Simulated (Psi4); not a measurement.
# C2HN2 (SMILES [N]=CC#N): UHF/cc-pwCVTZ (sfX2C, density fitting)

Aim: the energy difference between two shapes of C2HN2 at UHF/cc-pwCVTZ (sfX2C, density fitting), from 2 runs. 

The results are computed with Psi4 1.11.

1 further run of the same task is left out (set aside as unsound or not needed).

## Step 1: Starting point

The species is C2HN2 (5 atoms), meant as a doublet with charge 0. SMILES: `[N]=CC#N`. The coordinates come from a GFN2-xTB relaxation.

Bond lengths: N1–C2 1.223 Å, C2–C3 1.435 Å, C3–N4 1.142 Å, C2–H5 1.102 Å. Angles: N1–C2–C3 125.3°, C2–C3–N4 178.6°, N1–C2–H5 123.7°, C3–C2–H5 111.0°.

## Step 2: The energy at UHF/cc-pwCVTZ (sfX2C, density fitting)

Contents of c2hn2.xyz:

```xyz
5
C2HN2
N     -1.541110     0.524600     0.089510
C     -0.334400     0.466280    -0.098170
C      0.488560    -0.683910     0.145320
N      1.120970    -1.613370     0.345910
H      0.265970     1.306420    -0.482580
```

Contents of run.py:

```python
import psi4

psi4.set_memory('1600 MB')
psi4.set_num_threads(1)
psi4.core.set_output_file('output.dat', False)

with open('c2hn2.xyz') as f:
    atoms = ''.join(f.readlines()[2:])
geom = psi4.geometry('0 2\n' + atoms + '')

psi4.set_options({
    'basis': 'cc-pwCVTZ',
    'reference': 'uhf',
    'relativistic': 'x2c',
})

energy_value = psi4.energy('scf')
print('E =', round(energy_value, 9))
```

Run with:

```sh
python run.py
```

output.dat:

```text
[...]
  Running in c1 symmetry.
[...]
  Nuclear repulsion =   83.895779969096068
[...]
  Multiplicity = 2
[...]
  Nalpha       = 14
  Nbeta        = 13
[...]
    Number of basis functions: 186
[...]
    WARNING: The X2C and Dirac Hamiltonians have substatially different eigenvalues!
             This is probably caused by the recontraction of the basis set.
[...]
   @DF-UHF iter   1:  -185.17702465950728   -1.15620e+00   2.32624e-03 ADIIS/DIIS
[...]
   @DF-UHF iter  20:  -185.30252734463062   -6.92671e-08   6.50471e-07 DIIS
[...]
   @S^2 Observed:                1.087369903E+00
[...]
    Orbital Energies [Eh]
    ---------------------
    Alpha Occupied:
       1A    -15.665171     2A    -15.604710     3A    -11.335453
       4A    -11.312509     5A     -1.331482     6A     -1.246139
       7A     -0.951212     8A     -0.770322     9A     -0.652744
      10A     -0.594694    11A     -0.588105    12A     -0.515275
      13A     -0.501325    14A     -0.491553
    Alpha Virtual:
      15A      0.071673    16A      0.134585    17A      0.174248
      18A      0.238721    19A      0.284282    20A      0.287490
      21A      0.389577    22A      0.403351    23A      0.446131
      24A      0.462963    25A      0.479100    26A      0.517501
[...]
  @DF-UHF Final Energy:  -185.30252734463062
   => Energetics <=
    Nuclear Repulsion Energy =             83.8957799690960684
    One-Electron Energy =                -416.0619636693641041
    Two-Electron Energy =                 146.8636563556374313
    Total Energy =                       -185.3025273446306187
  UHF NO Occupations:
  HONO-2 :   12  A 1.9765828
  HONO-1 :   13  A 1.8681094
[...]
 Multipole Moments:
 ------------------------------------------------------------------------------------
     Multipole            Electronic (a.u.)      Nuclear  (a.u.)        Total (a.u.)
 ------------------------------------------------------------------------------------
 L = 1.  Multiply by 2.5417464519 to convert [e a0] to [Debye]
 Dipole X            :         -0.2231668            0.3167296            0.0935628
 Dipole Y            :         -0.5057796            1.5185813            1.0128017
 Dipole Z            :          0.2083467           -0.5622165           -0.3538698
 Magnitude           :                                                    1.0769146
[...]
```

Standard output:

```text
E = -185.302527345
```

Run time: 6.3 s. Hardware: 1 thread of Intel Xeon Platinum 8488C (Sapphire Rapids), shared host; peak memory 0.3 GiB.

## Step 3: The distorted shape

Contents of job.dat:

```
memory 1600 MB

molecule {
  0 2
  N     -2.77540485     0.98038613     0.17794984
  C     -0.65349186     0.88570897    -0.19412401
  C      0.85939453    -1.34229514     0.28746892
  N      2.08104200    -3.02741684     0.56961826
  H      0.51224050     2.39166573    -0.93669378
  units au
}

set {
  basis        cc-pwCVTZ
  reference    uhf
  relativistic x2c
}

E, wfn = energy('hf', return_wfn=True)
print_variables()
```

Run with:

```sh
psi4 -n 1 job.dat job.out
```

job.out:

```text
[...]
  Running in c1 symmetry.
[...]
  Nuclear repulsion =   86.343134197677486
[...]
  Multiplicity = 2
[...]
  Nalpha       = 14
  Nbeta        = 13
[...]
    Number of basis functions: 186
[...]
    WARNING: The X2C and Dirac Hamiltonians have substatially different eigenvalues!
             This is probably caused by the recontraction of the basis set.
[...]
   @DF-UHF iter   1:  -185.15593999514067   -9.26379e-01   2.49501e-03 ADIIS/DIIS
[...]
   @DF-UHF iter  16:  -185.28409151566723   -2.54222e-07   7.60239e-07 DIIS
[...]
   @S^2 Observed:                8.562735939E-01
[...]
    Orbital Energies [Eh]
    ---------------------
    Alpha Occupied:
       1A    -15.647560     2A    -15.597673     3A    -11.326915
       4A    -11.300965     5A     -1.366913     6A     -1.265906
       7A     -0.945682     8A     -0.791096     9A     -0.653995
      10A     -0.605677    11A     -0.590942    12A     -0.515238
      13A     -0.499600    14A     -0.498913
    Alpha Virtual:
      15A      0.088867    16A      0.134015    17A      0.184993
      18A      0.237279    19A      0.285557    20A      0.288803
      21A      0.390916    22A      0.395428    23A      0.441850
      24A      0.460802    25A      0.470557    26A      0.510611
[...]
  @DF-UHF Final Energy:  -185.28409151566723
   => Energetics <=
    Nuclear Repulsion Energy =             86.3431341976774860
    One-Electron Energy =                -420.8352242415757019
    Two-Electron Energy =                 149.2079985282309735
    Total Energy =                       -185.2840915156672281
  UHF NO Occupations:
  HONO-2 :   12  A 1.9933990
  HONO-1 :   13  A 1.9636076
[...]
 Multipole Moments:
 ------------------------------------------------------------------------------------
     Multipole            Electronic (a.u.)      Nuclear  (a.u.)        Total (a.u.)
 ------------------------------------------------------------------------------------
 L = 1.  Multiply by 2.5417464519 to convert [e a0] to [Debye]
 Dipole X            :         -0.2252649            0.3178273            0.0925624
 Dipole Y            :         -0.4482078            1.4847323            1.0365245
 Dipole Z            :          0.2123891           -0.5648204           -0.3524312
 Magnitude           :                                                    1.0987077
[...]
```

Run time: 4.8 s. Hardware: 1 thread of Intel Xeon Platinum 8488C (Sapphire Rapids), shared host; peak memory 0.3 GiB.

## Step 4: Results

At UHF/cc-pwCVTZ (sfX2C, density fitting):

| quantity | value |
| --- | --- |
| first shape: total energy | -185.30253 Eh |
| first shape: dipole moment | 2.74 D |
| first shape: HOMO energy (highest over α and β) | -13.02 eV |
| first shape: LUMO energy (lowest over α and β) | 1.95 eV |
| first shape: ⟨S²⟩ | 1.087 |
| distorted shape: total energy | -185.28409 Eh |
| distorted shape: dipole moment | 2.79 D |
| distorted shape: HOMO energy (highest over α and β) | -13.35 eV |
| distorted shape: LUMO energy (lowest over α and β) | 1.85 eV |
| distorted shape: ⟨S²⟩ | 0.856 |
| energy change with the atoms displaced | 0.502 eV |

What this shows: With the atoms displaced the energy rises by 0.50 eV (11.6 kcal/mol). The first shape isn't relaxed at this level, so the change isn't measured from a minimum. ⟨S²⟩ (first shape) is 1.09 where a pure doublet has 0.75: the reference is spin-contaminated. ⟨S²⟩ (distorted shape) is 0.86 where a pure doublet has 0.75: the reference is spin-contaminated.
